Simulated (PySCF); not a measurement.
Gas-phase reaction: H2S2 + C4H8 (1-butene) → 2 CH3SH + C2H2 (acetylene)

Method: PySCF energies plus ideal-gas RRHO corrections (1 bar). S°(298 K) at PBE0/def2-TZVP differs from the NASA 1993 table for C4H8 (1-butene) (-15 J/mol/K); whether the harmonic model or the table's entry is off was not settled. † marks an energy on the PBE0/def2-TZVP geometry and frequencies; other levels use their own. All species are closed-shell singlets. B3LYP is the form with VWN-RPA correlation. No R ln 2 is added for the mirror-image form of H2S2. The harmonic model lacks anharmonicity and excited electronic states, which grow with temperature; levels with a mode under 35 cm⁻¹ are left out. Internal rotation in H2S2, C4H8 (1-butene), CH3SH is treated as a harmonic vibration of one conformer, which makes the entropy rough.

| level | ΔE electronic, kJ | ΔH°(298 K), kJ | ΔS°(298 K), J/K | ΔG°(1600 K), kJ |
|---|---|---|---|---|
| B3LYP/def2-TZVP† | 175 | 160 | 163 | -104 |
| HF/def2-TZVP† | 160 | 145 | 163 | -119 |
| PBE/def2-SVP | 209 | 196 | 161 | -64 |
| LDA/def2-TZVP† | 245 | 230 | 163 | -34 |
| ωB97M-V/def2-TZVP† | 189 | 174 | 163 | -90 |
ΔH° is lowest at HF/def2-TZVP† and highest at LDA/def2-TZVP†. No reference value is set beside these.
